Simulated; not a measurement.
## Nudged elastic band run: CH6BN

input.yaml

```yaml
crystal:
  periodic: [false, false, false]
  atoms:
    - { symbol: B, position_ang: [0.326264, 0.160513, -0.054055] }
    - { symbol: C, position_ang: [0.680729, -0.077378, 1.46497] }
    - { symbol: H, position_ang: [-0.169186, -0.404176, 2.087933] }
    - { symbol: H, position_ang: [1.482178, -0.832191, 1.558004] }
    - { symbol: H, position_ang: [1.092678, 0.846887, 1.908932] }
    - { symbol: H, position_ang: [1.180774, 0.517003, -0.838891] }
    - { symbol: "N", position_ang: [-0.961163, -0.021955, -0.562248] }
    - { symbol: H, position_ang: [-1.747426, -0.321111, 0.005089] }
    - { symbol: H, position_ang: [-1.20075, 0.132406, -1.534433] }
basis:
  gaussian: { orbitals: def2-SVP }
hamiltonian:
  xc: b3lyp
neb:
  order_check: false
  images: 7
  f_tol: 0.03
  max_iterations: 60
  final_atoms:
    - { symbol: B, position_ang: [-1.42026454, 1.65882342, -1.51474416] }
    - { symbol: C, position_ang: [1.17777505, -0.35236845, 1.64843278] }
    - { symbol: H, position_ang: [0.27306395, -0.93511322, 1.87654459] }
    - { symbol: H, position_ang: [1.97814332, -0.64937184, 2.34051613] }
    - { symbol: H, position_ang: [0.97091041, 0.72016692, 1.77362054] }
    - { symbol: H, position_ang: [1.50613539, -0.55083594, 0.61744244] }
    - { symbol: "N", position_ang: [-1.29871586, 0.37750955, -1.03102398] }
    - { symbol: H, position_ang: [-0.65935707, 0.1318787, -0.27533524] }
    - { symbol: H, position_ang: [-1.84359265, -0.40069113, -1.40015212] }
  initial_path:
    images:
      - { positions_ang: [[0.326264, 0.160513, -0.054055], [0.680729, -0.077378, 1.46497], [-0.169186, -0.404176, 2.087933], [1.482178, -0.832191, 1.558004], [1.092678, 0.846887, 1.908932], [1.180774, 0.517003, -0.838891], [-0.961163, -0.021955, -0.562248], [-1.747426, -0.321111, 0.005089], [-1.20075, 0.132406, -1.534433]] }
      - { positions_ang: [[0.24500867, 0.11810487, -0.04057028], [0.77481952, -0.05415413, 1.46310717], [-0.11324302, -0.37303166, 2.02385913], [1.56645178, -0.79718444, 1.62983874], [1.14309285, 0.89568285, 1.88340335], [1.2332615, 0.38313841, -0.63838794], [-1.0555926, -0.02084265, -0.61639287], [-1.81383497, -0.44771374, -0.16237222], [-1.29586573, 0.2959985, -1.50718408]] }
      - { positions_ang: [[0.16375334, 0.07569674, -0.02708556], [0.86891005, -0.03093027, 1.46124433], [-0.05730004, -0.34188733, 1.95978526], [1.65072555, -0.76217788, 1.70167348], [1.19350769, 0.9444787, 1.85787469], [1.285749, 0.24927381, -0.43788488], [-1.1500222, -0.0197303, -0.67053774], [-1.88024394, -0.57431648, -0.32983343], [-1.39098145, 0.459591, -1.47993516]] }
      - { positions_ang: [[0.08249801, 0.03328861, -0.01360084], [0.96300057, -0.0077064, 1.4593815], [-0.00135706, -0.31074299, 1.8957114], [1.73499933, -0.72717132, 1.77350822], [1.24392254, 0.99327455, 1.83234604], [1.3382365, 0.11540922, -0.23738182], [-1.24445181, -0.01861795, -0.72468261], [-1.9466529, -0.70091922, -0.49729465], [-1.48609718, 0.62318351, -1.45268623]] }
      - { positions_ang: [[0.00124268, -0.00911952, -0.00011612], [1.05709109, 0.01551746, 1.45751867], [0.05458593, -0.27959865, 1.83163753], [1.8192731, -0.69216476, 1.84534296], [1.29433738, 1.0420704, 1.80681738], [1.390724, -0.01845538, -0.03687876], [-1.33888141, -0.0175056, -0.77882748], [-2.01306187, -0.82752196, -0.66475586], [-1.58121291, 0.78677601, -1.42543731]] }
      - { positions_ang: [[-0.35413413, 0.40786621, -0.37877313], [1.08726208, -0.07645402, 1.5052472], [0.10920543, -0.4434773, 1.84286429], [1.85899065, -0.68146653, 1.96913625], [1.21348064, 0.96159453, 1.79851817], [1.41957685, -0.15155052, 0.12670154], [-1.32884002, 0.08124819, -0.84187661], [-1.67463567, -0.58767179, -0.56740071], [-1.64680784, 0.48990922, -1.41911601]] }
      - { positions_ang: [[-0.70951093, 0.82485195, -0.75743014], [1.11743307, -0.1684255, 1.55297572], [0.16382494, -0.60735594, 1.85409106], [1.89870821, -0.6707683, 2.09292955], [1.1326239, 0.88111866, 1.79021896], [1.4484297, -0.28464566, 0.29028184], [-1.31879863, 0.18000197, -0.90492573], [-1.33620947, -0.34782163, -0.47004555], [-1.71240278, 0.19304244, -1.41279472]] }
      - { positions_ang: [[-1.06488774, 1.24183768, -1.13608715], [1.14760406, -0.26039697, 1.60070425], [0.21844445, -0.77123458, 1.86531783], [1.93842576, -0.66007007, 2.21672284], [1.05176716, 0.80064279, 1.78191975], [1.47728255, -0.4177408, 0.45386214], [-1.30875725, 0.27875576, -0.96797485], [-0.99778327, -0.10797147, -0.3726904], [-1.77799771, -0.10382435, -1.40647342]] }
      - { positions_ang: [[-1.42026454, 1.65882342, -1.51474416], [1.17777505, -0.35236845, 1.64843278], [0.27306395, -0.93511322, 1.87654459], [1.97814332, -0.64937184, 2.34051613], [0.97091041, 0.72016692, 1.77362054], [1.50613539, -0.55083594, 0.61744244], [-1.29871586, 0.37750955, -1.03102398], [-0.65935707, 0.1318787, -0.27533524], [-1.84359265, -0.40069113, -1.40015212]] }
```

Command:

```bash
$ dft run input.yaml --threads 1 --pin off --max-ram 2048MiB --backend cpu --events-out ev --progress --plain --runs-dir out
```

Output, in part (warnings, iteration lines, the closing report on the highest movable image, with atoms numbered from 0):

```
NEB end point (image 0): max|allowed force component| = 5.710e-3 eV/Å (the criterion of neb.relax_end_points is 1.000e-2)
NEB end point (image 8): max|allowed force component| = 7.446e-3 eV/Å (the criterion of neb.relax_end_points is 1.000e-2)
NEB iter   1: max|band force component| = 7.484e1 eV/Å  barrier→ = 31.9939 eV  barrier← = 28.7689 eV  Δτ_max = 0.2000 Å  (211 SCF iters)
NEB iter   2: max|band force component| = 3.757e1 eV/Å  barrier→ = 14.9542 eV  barrier← = 11.7292 eV  Δτ_max = 0.2000 Å  (200 SCF iters)
NEB iter   3: max|band force component| = 1.209e1 eV/Å  barrier→ = 6.3883 eV  barrier← = 3.1633 eV  Δτ_max = 0.1981 Å  (192 SCF iters)
NEB iter   4: max|band force component| = 6.100e0 eV/Å  barrier→ = 5.6723 eV  barrier← = 2.4473 eV  Δτ_max = 0.1993 Å  (193 SCF iters)
NEB iter   5: max|band force component| = 3.878e0 eV/Å  barrier→ = 5.0995 eV  barrier← = 1.8745 eV  Δτ_max = 0.2000 Å  (195 SCF iters)
NEB iter   6: max|band force component| = 3.549e0 eV/Å  barrier→ = 5.1575 eV  barrier← = 1.9325 eV  Δτ_max = 0.2000 Å  (189 SCF iters)
NEB iter   7: max|band force component| = 2.128e0 eV/Å  barrier→ = 4.9252 eV  barrier← = 1.7003 eV  Δτ_max = 0.2000 Å  (190 SCF iters)
NEB iter   8: max|band force component| = 5.033e0 eV/Å  barrier→ = 4.8208 eV  barrier← = 1.5958 eV  Δτ_max = 0.1088 Å  (185 SCF iters)
NEB iter   9: max|band force component| = 1.968e0 eV/Å  barrier→ = 4.4409 eV  barrier← = 1.2159 eV  Δτ_max = 0.2000 Å  (181 SCF iters)
NEB iter  10: max|band force component| = 3.238e0 eV/Å  barrier→ = 4.5919 eV  barrier← = 1.3669 eV  Δτ_max = 0.1009 Å  (192 SCF iters)
NEB iter  11: max|band force component| = 5.309e0 eV/Å  barrier→ = 4.5782 eV  barrier← = 1.3532 eV  Δτ_max = 0.0502 Å  (179 SCF iters)
NEB iter  12: max|band force component| = 2.119e0 eV/Å  barrier→ = 4.5464 eV  barrier← = 1.3215 eV  Δτ_max = 0.1004 Å  (182 SCF iters)
NEB iter  13: max|band force component| = 6.456e-1 eV/Å  barrier→ = 4.4444 eV  barrier← = 1.2194 eV  Δτ_max = 0.1991 Å  (183 SCF iters)
NEB iter  14: max|band force component| = 1.357e0 eV/Å  barrier→ = 4.2635 eV  barrier← = 1.0385 eV  Δτ_max = 0.1028 Å  (191 SCF iters)
NEB iter  15: max|band force component| = 1.615e0 eV/Å  barrier→ = 4.3076 eV  barrier← = 1.0827 eV  Δτ_max = 0.0508 Å  (179 SCF iters)
NEB iter  16: max|band force component| = 9.167e-1 eV/Å  barrier→ = 4.1318 eV  barrier← = 0.9068 eV  CI = image 2  Δτ_max = 0.0998 Å  (179 SCF iters)
NEB iter  17: max|band force component| = 1.021e0 eV/Å  barrier→ = 4.2068 eV  barrier← = 0.9818 eV  CI = image 2  Δτ_max = 0.0504 Å  (175 SCF iters)
NEB iter  18: max|band force component| = 1.000e0 eV/Å  barrier→ = 4.2424 eV  barrier← = 1.0175 eV  CI = image 2  Δτ_max = 0.0252 Å  (180 SCF iters)
NEB iter  19: max|band force component| = 9.148e-1 eV/Å  barrier→ = 4.2536 eV  barrier← = 1.0286 eV  CI = image 2  Δτ_max = 0.0499 Å  (180 SCF iters)
NEB iter  20: max|band force component| = 7.720e-1 eV/Å  barrier→ = 4.3017 eV  barrier← = 1.0767 eV  CI = image 2  Δτ_max = 0.1006 Å  (180 SCF iters)
NEB iter  21: max|band force component| = 5.853e-1 eV/Å  barrier→ = 4.3605 eV  barrier← = 1.1356 eV  CI = image 2  Δτ_max = 0.1005 Å  (181 SCF iters)
NEB iter  22: max|band force component| = 1.835e-1 eV/Å  barrier→ = 4.3467 eV  barrier← = 1.1217 eV  CI = image 2  Δτ_max = 0.0529 Å  (181 SCF iters)
NEB iter  23: max|band force component| = 2.046e-1 eV/Å  barrier→ = 4.3439 eV  barrier← = 1.1190 eV  CI = image 2  Δτ_max = 0.0266 Å  (178 SCF iters)
NEB iter  24: max|band force component| = 1.460e-1 eV/Å  barrier→ = 4.3420 eV  barrier← = 1.1171 eV  CI = image 2  Δτ_max = 0.0532 Å  (176 SCF iters)
NEB iter  25: max|band force component| = 1.031e-1 eV/Å  barrier→ = 4.3361 eV  barrier← = 1.1111 eV  CI = image 2  Δτ_max = 0.0532 Å  (176 SCF iters)
NEB iter  26: max|band force component| = 1.177e-1 eV/Å  barrier→ = 4.3300 eV  barrier← = 1.1050 eV  CI = image 2  Δτ_max = 0.0266 Å  (175 SCF iters)
NEB iter  27: max|band force component| = 8.687e-2 eV/Å  barrier→ = 4.3270 eV  barrier← = 1.1020 eV  CI = image 2  Δτ_max = 0.0269 Å  (174 SCF iters)
NEB iter  28: max|band force component| = 1.839e-1 eV/Å  barrier→ = 4.3239 eV  barrier← = 1.0990 eV  CI = image 2  Δτ_max = 0.0133 Å  (175 SCF iters)
NEB iter  29: max|band force component| = 7.728e-2 eV/Å  barrier→ = 4.3224 eV  barrier← = 1.0974 eV  CI = image 2  Δτ_max = 0.0266 Å  (180 SCF iters)
NEB iter  30: max|band force component| = 7.949e-2 eV/Å  barrier→ = 4.3193 eV  barrier← = 1.0943 eV  CI = image 2  Δτ_max = 0.0267 Å  (175 SCF iters)
NEB iter  31: max|band force component| = 1.405e-1 eV/Å  barrier→ = 4.3162 eV  barrier← = 1.0912 eV  CI = image 2  Δτ_max = 0.0133 Å  (176 SCF iters)
NEB iter  32: max|band force component| = 8.090e-2 eV/Å  barrier→ = 4.3146 eV  barrier← = 1.0897 eV  CI = image 2  Δτ_max = 0.0266 Å  (177 SCF iters)
NEB iter  33: max|band force component| = 8.075e-2 eV/Å  barrier→ = 4.3116 eV  barrier← = 1.0866 eV  CI = image 2  Δτ_max = 0.0539 Å  (177 SCF iters)
NEB iter  34: max|band force component| = 3.046e-1 eV/Å  barrier→ = 4.3057 eV  barrier← = 1.0807 eV  CI = image 2  Δτ_max = 0.0266 Å  (173 SCF iters)
NEB iter  35: max|band force component| = 7.969e-2 eV/Å  barrier→ = 4.3030 eV  barrier← = 1.0781 eV  CI = image 2  Δτ_max = 0.0535 Å  (177 SCF iters)
NEB iter  36: max|band force component| = 7.940e-2 eV/Å  barrier→ = 4.2978 eV  barrier← = 1.0729 eV  CI = image 2  Δτ_max = 0.0266 Å  (175 SCF iters)
NEB iter  37: max|band force component| = 6.499e-2 eV/Å  barrier→ = 4.2958 eV  barrier← = 1.0709 eV  CI = image 2  Δτ_max = 0.0266 Å  (178 SCF iters)
NEB iter  38: max|band force component| = 5.561e-2 eV/Å  barrier→ = 4.2939 eV  barrier← = 1.0690 eV  CI = image 2  Δτ_max = 0.0532 Å  (178 SCF iters)
NEB iter  39: max|band force component| = 5.369e-2 eV/Å  barrier→ = 4.2912 eV  barrier← = 1.0662 eV  CI = image 2  Δτ_max = 0.0532 Å  (177 SCF iters)
NEB iter  40: max|band force component| = 4.647e-2 eV/Å  barrier→ = 4.2898 eV  barrier← = 1.0649 eV  CI = image 2  Δτ_max = 0.0532 Å  (175 SCF iters)
NEB iter  41: max|band force component| = 2.979e-2 eV/Å  barrier→ = 4.2897 eV  barrier← = 1.0648 eV  CI = image 2  Δτ_max = 0.0000 Å  (347 SCF iters)
Total energy: -3296.07076207 eV, -121.1283663490 hartree
Atom 0 at     0.221910     0.563583    -0.601748 Å, force     0.000105    -0.000006    -0.000101 eV/Å
Atom 1 at     0.778550     0.022847     1.395241 Å, force     0.006702     0.003531    -0.007459 eV/Å
Atom 2 at    -0.125918     0.382353     1.903881 Å, force    -0.003092    -0.000305     0.001514 eV/Å
Atom 3 at     0.796803    -1.066149     1.254410 Å, force    -0.000952    -0.002991     0.002650 eV/Å
Atom 4 at     1.682393     0.363201     1.920602 Å, force     0.002548    -0.000441     0.002871 eV/Å
Atom 5 at     1.150313     0.783933     0.223094 Å, force    -0.009398    -0.002951    -0.000083 eV/Å
Atom 6 at    -0.951912    -0.161980    -0.650060 Å, force    -0.006116    -0.003490     0.002580 eV/Å
Atom 7 at    -1.352033    -0.746108     0.082823 Å, force     0.004941     0.004001     0.001046 eV/Å
Atom 8 at    -1.516008    -0.141682    -1.492941 Å, force     0.005263     0.002651    -0.003018 eV/Å
Dipole moment:    -0.415792    -0.378085     0.253274 e Å
```

The run converged. Neighbouring images differ by up to 4.2 eV, so the band resolves the path poorly. A vibrational analysis at the climbing image gives one clearly imaginary mode, 1218i cm⁻¹: a first-order saddle point. The orbitals stay closed-shell, which can raise the energy where a bond breaks towards radicals; this wasn't checked here.

Final band (atoms are numbered from 1 in the order of the input):

```tsv
image	path coordinate (Å)	energy (kcal/mol)	B1–C2 (Å)	B1–H6 (Å)	C2–H6 (Å)
0	0.00	0.0	1.58	1.21	2.43
1	1.34	1.3	1.58	1.21	2.44
2	2.68	98.9	2.14	1.26	1.45
3	3.79	76.6	3.07	2.25	1.11
4	4.91	74.6	3.99	3.25	1.10
5	6.02	74.7	4.08	3.16	1.10
6	7.14	74.7	4.13	3.23	1.10
7	8.25	74.5	4.50	3.74	1.10
8	9.37	74.4	4.56	4.24	1.10
```

Time of the run: 8.9 min on 1 thread of Arm Neoverse V1 (shared host), peak memory 0.13 GiB.
